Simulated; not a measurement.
fcc Pb was calculated with PBEsol (plane waves, PAW).

Run with plane-wave cutoff 520 eV, 22×22×22 k mesh, Fermi–Dirac smearing of the program's default width, scalar-relativistic PAW data made under PBE.

Computed at the level's own relaxed cell.

Hill averages of the elastic tensor: K = 47.4 GPa, G = 12.4 GPa. Volume 30.018 Å³/atom, mean atomic mass 207.200 u.

Problem. Work out the density, the sound velocities of a polycrystal and the elastic Debye temperature at this level.

Solution. ρ = 1.66054 × 207.200/30.018 = 11.462 g/cm³. v_l = √[(K + 4G/3)/ρ] = 2.362 km/s and v_t = √(G/ρ) = 1.040 km/s. The mean follows from 3/v_m³ = 1/v_l³ + 2/v_t³: v_m = 1.174 km/s. Θ_D = (ħ/k_B) v_m (6π²/V)^(1/3) = 76.38 K Å s/km × 1.174 × 1.2542 Å⁻¹ = 112 K, counting all atoms of the cell.

The program is a code for electronic structure.
